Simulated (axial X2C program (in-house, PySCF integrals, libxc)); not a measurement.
# PC: bond curves with and without spin–orbit coupling

Aim: find the lowest determinant of PC, scan the bond at several levels and fit the constants, once spin-free and once with spin–orbit coupling.

Program: an in-house X2C program for linear molecules on PySCF integrals. Level of theory: all-electron X2C, P dyall-v3z, C dyall-v3z. These are calculated values, not measurements.

### 1 The job

task.json

```json
{"zs": [15, 6], "q": 0, "bas": ["dyall-v3z", "dyall-v3z"], "levels": ["PBE0", "HF", "PBE50", "B97-3"], "cc": false, "r0": 1.69, "npts": 10, "nst": 2, "ntry": 6}
```

Keys: zs atomic numbers; q charge; bas basis sets; levels methods (HF also brings MP2); cc coupled cluster on or off; r0 starting distance in Å; npts points asked for on the curve; nst determinants followed; ntry starts of the search.

Started as:

```
python so2c.py task.json out
```

Spin-free means the one-electron spin-free X2C Hamiltonian; two-component (2c) means X2C with spin–orbit coupling and atomic mean-field two-electron Coulomb and Gaunt terms. Basis: P dyall-v3z contracted to [8s7p2d1f], C dyall-v3z contracted to [7s6p2d1f]; Gaussian nuclei, density fitting. Masses: P 30.974 u, C 12.000 u.

Notation: σ, π±, δ± give the projection m of an orbital's angular momentum (0, ±1, ±2), α and β its spin, Λ and M_S the sums; ω is the projection of a spinor's total angular momentum and Ω the sum. Logs are in hartree.

The results follow Hamiltonian by Hamiltonian and level by level.

### 2 Which state to follow

PBE0 moves the distance from 1.690 Å to 1.559 Å and compares determinants there.

Spin-free determinants:

```tsv
ΔE (eV)	state	open shells
0.00	M_S = 1/2, Λ = 0	beyond closed shells: σα
1.00	M_S = 1/2, Λ = 1	beyond closed shells: π+α, π+β, π-α
3.61	M_S = 3/2, Λ = 2	beyond closed shells: σα, 2 × π+α, π+β, π-α
3.61	M_S = 3/2, Λ = 0	beyond closed shells: σα, π+α, π+β, 2 × π-α
4.31	M_S = 1/2, Λ = 0	beyond closed shells: σβ, π+α, π+β, 2 × π-α
4.39	M_S = 1/2, Λ = 2	beyond closed shells: σα, 2 × π+α, π+β, π-β
4.57	M_S = 1/2, Λ = 2	beyond closed shells: σα, π+α, 2 × π+β, π-α
```

Two-component determinants:

| ΔE (eV) | state | open shells |
| --- | --- | --- |
| 0.00 | Ω = 1/2 | excess of +ω over −ω: ω = 1/2 |
| 0.99 | Ω = 3/2 | excess of +ω over −ω: ω = 3/2 |
| 3.61 | Ω = 7/2 | excess of +ω over −ω: ω = 1/2, 2 × ω = 3/2 |
| 3.63 | Ω = 3/2 | excess of +ω over −ω: ω = 3/2 |
| 4.29 | Ω = 1/2 | excess of +ω over −ω: 2 × ω = -1/2, ω = 3/2 |
| 4.31 | Ω = 5/2 | excess of +ω over −ω: ω = -1/2, 2 × ω = 3/2 |
| 4.31 | Ω = 3/2 | excess of +ω over −ω: 3 × ω = 1/2 |

### 3 PBE0, spin-free

State followed: M_S = 1/2, Λ = 0 (beyond closed shells: σα). The scan is laid around 1.559 Å, a first estimate of the minimum, and this SCF restarts from the orbitals of the search.

Output at 1.559 Å:

```text
spin-free X2C-1e  PBE0
basis functions 88  fitting functions 548  grid points 4352
iter        total energy     max residual
   1       -379.984761434     6.13e-06
   2       -379.984761435     2.60e-06
converged
one-electron -584.31011008  Coulomb 202.21341110  exact exchange -6.94028085  xc functional -21.49681880  nuclear repulsion 30.54903719
```

Along the bond, energies from the lowest point:

```
R (Å)  E (eV)  μ (D)  HOMO (eV)  LUMO (eV)  iterations
1.356  1.5317  -0.85      -8.92      -3.94          11
1.419  0.6376  -0.88      -8.69      -4.14          12
1.466  0.2506  -0.90      -8.53      -4.28          12
1.512  0.0517  -0.92      -8.38      -4.40          13
1.559  0.0000  -0.94      -8.25      -4.52           2
1.614  0.0821  -0.95      -8.10      -4.63          13
1.668  0.2758  -0.95      -7.98      -4.71          13
1.738  0.6316  -0.92      -7.84      -4.78          13
1.824  1.1444  -0.90      -7.74      -4.80          13
1.949  1.9123  -0.94      -7.70      -4.80          13
```

Dipoles are positive if C is the positive end.

Outer orbitals at the reference distance:

```
symmetry  occupied  ε (eV)           atomic character
      σα       yes  -20.72  43% C s, 33% P s, 10% C p
      σβ       yes  -19.83  40% P s, 37% C s, 13% C p
      σα       yes  -13.15  28% P s, 26% C p, 22% C s
      σβ       yes  -11.79  40% P p, 31% P s, 17% C s
      σα       yes   -9.55  46% C p, 32% P p, 13% P s
     π+α       yes   -8.62   55% C p, 40% P p, 3% P d
     π-α       yes   -8.62   55% C p, 40% P p, 3% P d
     π+β       yes   -8.25   54% P p, 41% C p, 3% C d
     π-β       yes   -8.25   54% P p, 41% C p, 3% C d
      σβ        no   -4.52  56% C p, 20% C s, 16% P p
     π+α        no   -1.89  50% P p, 30% C p, 13% P d
     π-α        no   -1.89  50% P p, 30% C p, 13% P d
     π+β        no   -1.37  42% C p, 36% P p, 17% P d
```

PBE0 fields in the half plane through the axis: z from -2.4 to 3.9 Å across, distance from the axis 0.15 to 2.25 Å upwards; P lies at z = 0 and C at z = 1.559 Å; the ELF is damped to zero where the density is low.

log10 density (e/bohr³). Ten even steps from '0' (-5.16 ) to '9' (1.15 ):
```
0112223333333222211100
1122333344433333222110
1223344444444443332210
1233445555555544433211
2234455566555555443321
2334556666666666544321
2344566777667766554322
2345566898777976654322
```

ELF. Ten even steps from '0' (0.00 ) to '9' (0.94 ):
```
0000001111111000000000
0000123443332211000000
0002456665544432210000
0014688887666665431000
0147899988777777763100
0258999756788889886200
0378996020588469997410
0379991768182919998510
```

Re = 1.555 Å, ωe = 1295 cm⁻¹, ωexe = 7.89 cm⁻¹, Be = 0.8063 cm⁻¹, De = 5.24 eV, μ = -0.94 D.

### 4 HF, spin-free

The SCF at the reference distance of 1.559 Å:

```text
spin-free X2C-1e  HF
basis functions 88  fitting functions 548  grid points 4352
iter        total energy     max residual
   1       -379.308785189     9.00e-02
   2       -379.323699106     1.02e-02
   3       -379.326668558     1.11e-02
   4       -379.328538458     9.49e-03
   5       -379.330616092     8.13e-03
   6       -379.332843175     8.14e-03
   7       -379.343321472     3.10e-03
   8       -379.343968329     8.46e-04
   9       -379.343936187     9.70e-04
  10       -379.343973601     7.85e-04
  11       -379.344010452     8.87e-05
  12       -379.344010852     5.33e-05
  13       -379.344011005     2.22e-05
  14       -379.344011039     2.58e-06
  15       -379.344011039     2.79e-06
converged
one-electron -584.06202013  Coulomb 202.09261672  exact exchange -27.92364482  xc functional 0.00000000  nuclear repulsion 30.54903719
```

Re = 1.607 Å, ωe = 1014 cm⁻¹, ωexe = 6.19 cm⁻¹, Be = 0.7546 cm⁻¹, De = 2.72 eV, μ = -0.15 D. ⟨S²⟩ = 1.76 against 0.75 for a pure state, so this determinant mixes spins.

### 5 PBE50, spin-free

The SCF at the reference distance of 1.559 Å:

```text
spin-free X2C-1e  PBE50
basis functions 88  fitting functions 548  grid points 4352
iter        total energy     max residual
   1       -380.004421601     3.19e-02
   2       -380.006269515     4.08e-03
   3       -380.006328241     5.53e-03
   4       -380.006536166     2.19e-03
   5       -380.006640338     1.21e-03
   6       -380.006797655     8.90e-04
   7       -380.006945879     2.95e-04
   8       -380.006961017     1.09e-04
   9       -380.006961563     4.14e-05
  10       -380.006961716     1.33e-05
  11       -380.006961724     2.05e-06
  12       -380.006961724     6.12e-07
converged
one-electron -584.29116039  Coulomb 202.21759498  exact exchange -13.89925855  xc functional -14.58317496  nuclear repulsion 30.54903719
```

Re = 1.543 Å, ωe = 1299 cm⁻¹, ωexe = 12.3 cm⁻¹, Be = 0.8182 cm⁻¹, De = 4.78 eV, μ = -0.80 D. ⟨S²⟩ = 0.90 against 0.75 for a pure state, so this determinant mixes spins.

### 6 B97-3, spin-free

Output at 1.559 Å:

```text
spin-free X2C-1e  B97-3
basis functions 88  fitting functions 548  grid points 4352
iter        total energy     max residual
   1       -380.112745722     6.93e-03
   2       -380.112992637     4.14e-03
   3       -380.112601746     7.46e-03
   4       -380.113099504     5.12e-04
   5       -380.113107671     2.93e-04
   6       -380.113115502     1.81e-04
   7       -380.113119064     7.76e-05
   8       -380.113119678     2.52e-05
   9       -380.113119698     4.06e-06
  10       -380.113119699     4.74e-07
converged
one-electron -584.32858404  Coulomb 202.23472676  exact exchange -7.47596432  xc functional -21.09233529  nuclear repulsion 30.54903719
```

Re = 1.555 Å, ωe = 1292 cm⁻¹, ωexe = 6.86 cm⁻¹, Be = 0.8057 cm⁻¹, De = 5.34 eV, μ = -0.99 D.

### 7 Correlated methods, spin-free

Correlated methods: 9 electrons correlated (frozen shells, counted by type: P 2 s, 1 p; C 1 s), 143 virtual spinors in MP2.

MP2: No constants are quoted: the reference is strongly spin-contaminated.

### 8 A higher determinant, spin-free

State: M_S = 1/2, Λ = 1 (beyond closed shells: π+α, π+β, π-α).

Output at the reference distance:

```text
spin-free X2C-1e  PBE0
basis functions 88  fitting functions 548  grid points 4352
iter        total energy     max residual
   1       -379.948103939     1.66e-05
   2       -379.948103942     9.87e-06
   3       -379.948103943     1.06e-05
converged
one-electron -584.11587330  Coulomb 202.06810276  exact exchange -6.94705646  xc functional -21.50231414  nuclear repulsion 30.54903719
```

```
R (Å)  E above the lowest PBE0 point (eV)
1.356                               3.705
1.419                               2.404
1.466                               1.740
1.512                               1.285
1.559                               0.998
1.614                               0.831
1.668                               0.806
1.738                               0.928
1.824                               1.240
```

Re = 1.652 Å, ωe = 1108 cm⁻¹, ωexe = 5 cm⁻¹, Be = 0.7145 cm⁻¹, μ = -2.24 D. Te = 0.80 eV.

### 9 The spin-free curves together

Energy (eV) of the followed determinant, spin-free, from each level's lowest point:

```
R (Å)   PBE0     HF  MP2 (spin-contaminated)  PBE50  B97-3
1.356  1.532  1.775                    1.070  1.384  1.535
1.419  0.638  0.864                    0.329  0.538  0.640
1.466  0.251  0.439                    0.077  0.187  0.253
1.512  0.052  0.178                    0.000  0.022  0.053
1.559  0.000  0.041                    0.040  0.000  0.000
1.614  0.082  0.000                    0.186  0.107  0.081
1.668  0.276  0.054                    0.398  0.309  0.274
1.738  0.632  0.220                    0.730  0.652  0.635
1.824  1.144  0.519                    1.178  1.131  1.166
1.949  1.912  1.049                    1.850  1.852  1.965
```

### 10 PBE0, 2c

State followed: Ω = 1/2 (excess of +ω over −ω: ω = 1/2). The scan is laid around 1.559 Å, a first estimate of the minimum, and this SCF restarts from the orbitals of the search.

The SCF at the reference distance of 1.559 Å:

```text
two-component X2C + atomic mean field  PBE0
basis functions 88  fitting functions 548  grid points 4352
iter        total energy     max residual
   1       -379.935727661     3.09e-05
   2       -379.935727714     2.04e-05
   3       -379.935727732     1.54e-05
   4       -379.935727747     2.08e-05
   5       -379.935727755     2.63e-06
   6       -379.935727755     1.26e-06
converged
one-electron -584.18037169  Coulomb 202.17668998  exact exchange -6.93903426  xc functional -21.49292495  nuclear repulsion 30.54903719  atomic mean-field constant -0.04912402
```

Along the bond, energies from the lowest point:

```
R (Å)  E (eV)  μ (D)  HOMO (eV)  LUMO (eV)  iterations
1.356  1.5342  -0.85      -8.91      -3.94          11
1.419  0.6392  -0.88      -8.68      -4.14          12
1.466  0.2516  -0.90      -8.52      -4.28          12
1.512  0.0522  -0.92      -8.37      -4.40          13
1.559  0.0000  -0.94      -8.24      -4.52           6
1.614  0.0816  -0.95      -8.09      -4.63          13
1.668  0.2750  -0.95      -7.96      -4.71          13
1.738  0.6304  -0.93      -7.83      -4.78          15
1.824  1.1429  -0.90      -7.73      -4.79          16
1.949  1.9107  -0.94      -7.68      -4.80          16
```

Dipoles are positive if C is the positive end.

Outer spinors at the reference distance:

| ω | occupied | ε (eV) | atomic character | λ mixture |
| --- | --- | --- | --- | --- |
| 1/2 | yes | -20.72 | 43% C s, 33% P s, 10% C p | 100% σ |
| -1/2 | yes | -19.83 | 40% P s, 37% C s, 13% C p | 100% σ |
| 1/2 | yes | -13.15 | 28% P s, 26% C p, 22% C s | 100% σ |
| -1/2 | yes | -11.79 | 40% P p, 31% P s, 17% C s | 100% σ |
| 1/2 | yes | -9.55 | 46% C p, 32% P p, 13% P s | 100% σ |
| -1/2 | yes | -8.63 | 55% C p, 40% P p, 3% P d | 100% π |
| 3/2 | yes | -8.61 | 55% C p, 40% P p, 3% P d | 100% π |
| 1/2 | yes | -8.26 | 54% P p, 41% C p, 3% C d | 100% π |
| -3/2 | yes | -8.24 | 54% P p, 41% C p, 3% C d | 100% π |
| -1/2 | no | -4.52 | 56% C p, 20% C s, 16% P p | 100% σ |
| -1/2 | no | -1.89 | 50% P p, 30% C p, 13% P d | 100% π |
| 3/2 | no | -1.88 | 50% P p, 30% C p, 13% P d | 100% π |
| 1/2 | no | -1.38 | 42% C p, 36% P p, 17% P d | 100% π |

PBE0 fields in the half plane through the axis: z from -2.4 to 3.9 Å across, distance from the axis 0.15 to 2.25 Å upwards; P lies at z = 0 and C at z = 1.559 Å; the ELF is damped to zero where the density is low.

log10 density (e/bohr³). Ten even steps from '0' (-5.16 ) to '9' (1.15 ):
```
0112223333333222211100
1122333344433333222110
1223344444444443332210
1233445555555544433211
2234455566555555443321
2334556666666666544321
2344566777667766554322
2345566898777976654322
```

ELF. Ten even steps from '0' (0.00 ) to '9' (0.94 ):
```
0000001111111000000000
0000123443332211000000
0002456665544432210000
0014688887666665431000
0147899988777777763100
0258999756788889886200
0378996020588469997410
0379991768182919998510
```

Re = 1.555 Å, ωe = 1294 cm⁻¹, ωexe = 7.88 cm⁻¹, Be = 0.8062 cm⁻¹, De = 5.24 eV, μ = -0.94 D.

### 11 HF, 2c

Output at 1.559 Å:

```text
two-component X2C + atomic mean field  HF
basis functions 88  fitting functions 548  grid points 4352
iter        total energy     max residual
   1       -379.259905588     9.01e-02
   2       -379.274812317     1.02e-02
   3       -379.277777807     1.11e-02
   4       -379.279644509     9.52e-03
   5       -379.281720066     8.14e-03
   6       -379.283946619     8.14e-03
   7       -379.294395391     3.21e-03
   8       -379.295056324     8.65e-04
   9       -379.295022116     1.03e-03
  10       -379.295063230     8.11e-04
  11       -379.295100028     1.16e-04
  12       -379.295100693     5.44e-05
  13       -379.295100824     3.85e-05
  14       -379.295100970     2.96e-05
  15       -379.295101082     1.86e-05
  16       -379.295101128     1.55e-05
  17       -379.295101141     1.51e-06
  18       -379.295101141     8.79e-07
converged
one-electron -583.93224412  Coulomb 202.05579266  exact exchange -27.91856285  xc functional 0.00000000  nuclear repulsion 30.54903719  atomic mean-field constant -0.04912402
```

Re = 1.607 Å, ωe = 1014 cm⁻¹, ωexe = 6.19 cm⁻¹, Be = 0.7545 cm⁻¹, De = 2.72 eV, μ = -0.15 D.

### 12 PBE50, 2c

Output at 1.559 Å:

```text
two-component X2C + atomic mean field  PBE50
basis functions 88  fitting functions 548  grid points 4352
iter        total energy     max residual
   1       -379.955444262     3.19e-02
   2       -379.957291450     4.10e-03
   3       -379.957349801     5.53e-03
   4       -379.957557883     2.20e-03
   5       -379.957661866     1.21e-03
   6       -379.957818683     8.92e-04
   7       -379.957966327     3.03e-04
   8       -379.957981517     1.09e-04
   9       -379.957982077     4.35e-05
  10       -379.957982239     1.31e-05
  11       -379.957982250     6.88e-06
  12       -379.957982253     5.12e-06
  13       -379.957982256     2.52e-06
  14       -379.957982256     5.85e-07
converged
one-electron -584.16143500  Coulomb 202.18085818  exact exchange -13.89674361  xc functional -14.58057499  nuclear repulsion 30.54903719  atomic mean-field constant -0.04912402
```

Re = 1.544 Å, ωe = 1299 cm⁻¹, ωexe = 12.3 cm⁻¹, Be = 0.818 cm⁻¹, De = 4.77 eV, μ = -0.80 D.

### 13 B97-3, 2c

The SCF at the reference distance of 1.559 Å:

```text
two-component X2C + atomic mean field  B97-3
basis functions 88  fitting functions 548  grid points 4352
iter        total energy     max residual
   1       -380.063718904     6.93e-03
   2       -380.063966024     4.13e-03
   3       -380.063576778     7.45e-03
   4       -380.064072548     5.13e-04
   5       -380.064080706     2.93e-04
   6       -380.064088520     1.81e-04
   7       -380.064092079     7.77e-05
   8       -380.064092696     2.53e-05
   9       -380.064092717     4.07e-06
  10       -380.064092717     4.68e-07
converged
one-electron -584.19885073  Coulomb 202.19801615  exact exchange -7.47462446  xc functional -21.08854684  nuclear repulsion 30.54903719  atomic mean-field constant -0.04912402
```

Re = 1.555 Å, ωe = 1292 cm⁻¹, ωexe = 6.86 cm⁻¹, Be = 0.8055 cm⁻¹, De = 5.34 eV, μ = -0.99 D.

### 14 MP2, 2c

Correlated methods: 9 electrons correlated (frozen shells, counted by type: P 2 s, 1 p; C 1 s), 143 virtual spinors in MP2.

MP2: No constants are quoted: the reference is strongly spin-contaminated.

### 15 A higher determinant, 2c

State: Ω = 3/2 (excess of +ω over −ω: ω = 3/2).

Output at the reference distance:

```text
two-component X2C + atomic mean field  PBE0
basis functions 88  fitting functions 548  grid points 4352
iter        total energy     max residual
   1       -379.899452700     2.14e-05
   2       -379.899452714     1.40e-05
   3       -379.899452718     1.67e-05
   4       -379.899452721     8.95e-06
   5       -379.899452722     1.33e-06
converged
one-electron -583.98872633  Coulomb 202.03370430  exact exchange -6.94583284  xc functional -21.49851101  nuclear repulsion 30.54903719  atomic mean-field constant -0.04912402
```

```
R (Å)  E above the lowest PBE0 point (eV)
1.356                               3.696
1.419                               2.395
1.466                               1.730
1.512                               1.275
1.559                               0.987
1.614                               0.820
1.668                               0.795
1.738                               0.917
1.824                               1.229
```

Re = 1.652 Å, ωe = 1108 cm⁻¹, ωexe = 4.99 cm⁻¹, Be = 0.7144 cm⁻¹, μ = -2.24 D. Te = 0.79 eV.

### 16 The 2c curves together

Energy (eV) of the followed determinant, 2c, from each level's lowest point:

```
R (Å)   PBE0     HF  MP2 (spin-contaminated)  PBE50  B97-3
1.356  1.534  1.777                    1.072  1.387  1.538
1.419  0.639  0.866                    0.330  0.539  0.642
1.466  0.252  0.440                    0.078  0.188  0.254
1.512  0.052  0.179                    0.000  0.022  0.054
1.559  0.000  0.041                    0.040  0.000  0.000
1.614  0.082  0.000                    0.185  0.106  0.080
1.668  0.275  0.053                    0.397  0.308  0.273
1.738  0.630  0.219                    0.728  0.651  0.634
1.824  1.143  0.518                    1.176  1.129  1.164
1.949  1.911  1.048                    1.848  1.851  1.964
```

The whole job took 49 s on 1 thread of Arm Neoverse N1, shared host.

### 17 What came out

Lowest determinant that the search found at its distance, spin-free: M_S = 1/2, Λ = 0 (beyond closed shells: σα).

Lowest determinant that the search found at its distance, 2c: Ω = 1/2 (excess of +ω over −ω: ω = 1/2).

```tsv
Hamiltonian	level	Re (Å)	ωe (cm⁻¹)	De (eV)	μ (D)
spin-free	PBE0	1.555	1295	5.24	-0.94
spin-free	HF	1.607	1014	2.72	-0.15
spin-free	PBE50	1.543	1299	4.78	-0.80
spin-free	B97-3	1.555	1292	5.34	-0.99
2c	PBE0	1.555	1294	5.24	-0.94
2c	HF	1.607	1014	2.72	-0.15
2c	PBE50	1.544	1299	4.77	-0.80
2c	B97-3	1.555	1292	5.34	-0.99
```

Dipoles are positive if C is the positive end. No constants: spin-free MP2 (the reference is strongly spin-contaminated); 2c MP2 (the reference is strongly spin-contaminated). Spin-free ⟨S²⟩ is off its pure value at HF 1.76, PBE50 0.90.

Time per point (s) on 1 thread of Arm Neoverse N1, shared host (2c runs); the times are rough: PBE0 0.34, HF 0.18, PBE50 0.35, B97-3 0.37.

At PBE0, going from spin-free to two-component changes Re by 0 mÅ, ωe by 0.0 %; the spin-free picture holds up (part of it comes from the scalar share of the two-electron terms). De moves by 0.00 eV; both De rest on single-determinant atoms, which can miss part of an open shell's spin–orbit lowering.

De refers to P + C, each in the lowest determinant found, which need not be this curve's own limit. Each curve is one determinant whose occupation by symmetry is held fixed; it was picked as the lowest of a PBE0 search that is not exhaustive. De is counted from the lowest determinant-based energies of the atoms at the same level, without counterpoise correction. Density functionals use the spin component along the axis (collinear). The spin-free determinant is spin-contaminated at some levels.
